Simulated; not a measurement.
# Molecular dynamics of CH7FSi

input.yaml

```yaml
crystal:
  periodic: [false, false, false]
  atoms:
    - { symbol: Si, position_ang: [-0.112737, -0.048723, -1.739616] }
    - { symbol: H, position_ang: [-0.060789, -0.532403, -3.093578] }
    - { symbol: H, position_ang: [1.238109, 0.076172, -1.268148] }
    - { symbol: H, position_ang: [-0.838666, -1.012929, -0.960981] }
    - { symbol: H, position_ang: [-0.781086, 1.222081, -1.751428] }
    - { symbol: C, position_ang: [0.122063, 0.032323, 1.795931] }
    - { symbol: F, position_ang: [-0.236902, 0.89314, 0.745066] }
    - { symbol: H, position_ang: [1.215145, -0.166608, 1.788025] }
    - { symbol: H, position_ang: [-0.404695, -0.941698, 1.706334] }
    - { symbol: H, position_ang: [-0.140543, 0.478546, 2.778397] }
basis:
  gaussian: { orbitals: STO-3G }
hamiltonian:
  xc: cam_b3lyp
  dispersion: d4
md:
  timestep: 0.5
  n_steps: 266
  ensemble: nvt_langevin
  temperature: 700.0
  initial_velocities: maxwell_boltzmann
  seed: 356742
  friction: 0.05
  masses: [{ species: H, mass: 2.014 }]
```

Command:

```bash
$ dft run input.yaml --threads 1 --pin off --max-ram 2048MiB --backend cpu --events-out ev --progress --plain --runs-dir out
```

It starts from a relaxed structure.

Output, in part (one step line in 9, the closing report, with atoms numbered from 0):

```
md step     0: t =     0.00 fs  T =   630.0 K  F+E_penalty+E_count = -11598.58201973 eV  E_kin = 0.814338 eV  (18 SCF iters)
md step     9: t =     4.50 fs  T =   486.6 K  F+E_penalty+E_count = -11598.16896187 eV  E_kin = 0.628973 eV  (25 SCF iters)
md step    18: t =     9.00 fs  T =   375.8 K  F+E_penalty+E_count = -11597.73563131 eV  E_kin = 0.485722 eV  (26 SCF iters)
md step    27: t =    13.50 fs  T =   499.0 K  F+E_penalty+E_count = -11597.80403048 eV  E_kin = 0.644994 eV  (25 SCF iters)
md step    36: t =    18.00 fs  T =   679.7 K  F+E_penalty+E_count = -11598.06899595 eV  E_kin = 0.878567 eV  (24 SCF iters)
md step    45: t =    22.50 fs  T =   633.2 K  F+E_penalty+E_count = -11598.18681734 eV  E_kin = 0.818436 eV  (24 SCF iters)
md step    54: t =    27.00 fs  T =   435.8 K  F+E_penalty+E_count = -11598.01731192 eV  E_kin = 0.563363 eV  (25 SCF iters)
md step    63: t =    31.50 fs  T =   646.8 K  F+E_penalty+E_count = -11598.15489131 eV  E_kin = 0.836026 eV  (24 SCF iters)
md step    72: t =    36.00 fs  T =   682.4 K  F+E_penalty+E_count = -11598.12921540 eV  E_kin = 0.882103 eV  (24 SCF iters)
md step    81: t =    40.50 fs  T =   779.8 K  F+E_penalty+E_count = -11597.75569258 eV  E_kin = 1.007942 eV  (24 SCF iters)
md step    90: t =    45.00 fs  T =   845.2 K  F+E_penalty+E_count = -11597.90992297 eV  E_kin = 1.092538 eV  (26 SCF iters)
md step    99: t =    49.50 fs  T =   361.5 K  F+E_penalty+E_count = -11597.82917024 eV  E_kin = 0.467218 eV  (21 SCF iters)
md step   108: t =    54.00 fs  T =   874.1 K  F+E_penalty+E_count = -11598.21177467 eV  E_kin = 1.129897 eV  (24 SCF iters)
md step   117: t =    58.50 fs  T =   784.0 K  F+E_penalty+E_count = -11598.13549781 eV  E_kin = 1.013352 eV  (20 SCF iters)
md step   126: t =    63.00 fs  T =   563.4 K  F+E_penalty+E_count = -11597.77522252 eV  E_kin = 0.728224 eV  (24 SCF iters)
md step   135: t =    67.50 fs  T =   905.3 K  F+E_penalty+E_count = -11598.09845907 eV  E_kin = 1.170185 eV  (25 SCF iters)
md step   144: t =    72.00 fs  T =   690.7 K  F+E_penalty+E_count = -11597.90753769 eV  E_kin = 0.892811 eV  (24 SCF iters)
md step   153: t =    76.50 fs  T =   791.7 K  F+E_penalty+E_count = -11597.89898628 eV  E_kin = 1.023333 eV  (25 SCF iters)
md step   162: t =    81.00 fs  T =   940.1 K  F+E_penalty+E_count = -11598.10935152 eV  E_kin = 1.215187 eV  (25 SCF iters)
md step   171: t =    85.50 fs  T =   819.1 K  F+E_penalty+E_count = -11598.03726370 eV  E_kin = 1.058784 eV  (24 SCF iters)
md step   180: t =    90.00 fs  T =   571.0 K  F+E_penalty+E_count = -11598.00064899 eV  E_kin = 0.738058 eV  (24 SCF iters)
md step   189: t =    94.50 fs  T =   822.1 K  F+E_penalty+E_count = -11598.20357919 eV  E_kin = 1.062626 eV  (24 SCF iters)
md step   198: t =    99.00 fs  T =   796.5 K  F+E_penalty+E_count = -11598.20918100 eV  E_kin = 1.029550 eV  (25 SCF iters)
md step   207: t =   103.50 fs  T =   628.4 K  F+E_penalty+E_count = -11598.25757380 eV  E_kin = 0.812305 eV  (24 SCF iters)
md step   216: t =   108.00 fs  T =   613.5 K  F+E_penalty+E_count = -11598.18124773 eV  E_kin = 0.793013 eV  (19 SCF iters)
md step   225: t =   112.50 fs  T =   850.3 K  F+E_penalty+E_count = -11598.22480897 eV  E_kin = 1.099130 eV  (25 SCF iters)
md step   234: t =   117.00 fs  T =   809.5 K  F+E_penalty+E_count = -11598.36229173 eV  E_kin = 1.046368 eV  (24 SCF iters)
md step   243: t =   121.50 fs  T =   491.5 K  F+E_penalty+E_count = -11598.08043350 eV  E_kin = 0.635303 eV  (20 SCF iters)
md step   252: t =   126.00 fs  T =   656.6 K  F+E_penalty+E_count = -11598.04060759 eV  E_kin = 0.848687 eV  (21 SCF iters)
md step   261: t =   130.50 fs  T =   817.0 K  F+E_penalty+E_count = -11598.09508270 eV  E_kin = 1.056035 eV  (25 SCF iters)
md step   266: t =   133.00 fs  T =   640.1 K  F+E_penalty+E_count = -11597.89120773 eV  E_kin = 0.827352 eV  (20 SCF iters)
Total energy: -11597.89129562 eV, -426.2146437809 hartree
Atom 0 at     0.203747     0.259591    -1.999025 Å, force     1.112093    -2.393571    -0.141240 eV/Å
Atom 1 at     0.217013    -0.271991    -3.370679 Å, force    -0.017853     0.430888     0.728401 eV/Å
Atom 2 at     1.480845    -0.048963    -1.374017 Å, force    -0.189367     0.333237    -0.530432 eV/Å
Atom 3 at    -0.701447    -0.555270    -1.238091 Å, force    -0.429933     0.330647    -0.082228 eV/Å
Atom 4 at    -0.058830     1.623442    -2.005966 Å, force    -0.416881     1.313641    -0.028695 eV/Å
Atom 5 at     0.795580     0.467149     1.521380 Å, force     4.893503    -0.340858    -2.539197 eV/Å
Atom 6 at     0.493718     1.382451     0.481994 Å, force    -1.295098    -0.294927     0.391774 eV/Å
Atom 7 at     2.024366     0.565371     1.464068 Å, force    -3.146875    -1.037043     1.119172 eV/Å
Atom 8 at     0.543651    -0.635247     1.213874 Å, force    -0.022829     2.005615     1.000509 eV/Å
Atom 9 at     0.472716     0.813005     2.520275 Å, force    -0.486760    -0.347628     0.081935 eV/Å
Dipole moment:     0.013573    -0.057739     0.187985 e Å
```

All steps were run. A run of 0.13 ps of so small a system gives no equilibrium averages. Limits of this set-up: minimal basis.

The same pairs are bonded in the first frame and the last. Pairs count as bonded within 1.25 times the sum of covalent radii (0.12 Å more for H–H).

Last frame:

```xyz
10
Properties=species:S:1:pos:R:3
Si 0.204 0.260 -1.999
H 0.217 -0.272 -3.371
H 1.481 -0.049 -1.374
H -0.701 -0.555 -1.238
H -0.059 1.623 -2.006
C 0.796 0.467 1.521
F 0.494 1.383 0.482
H 2.024 0.565 1.464
H 0.544 -0.635 1.214
H 0.473 0.813 2.520
```

Time of the run: 14 min on 1 thread of AMD EPYC (Zen 3) (shared host), peak memory 0.099 GiB.
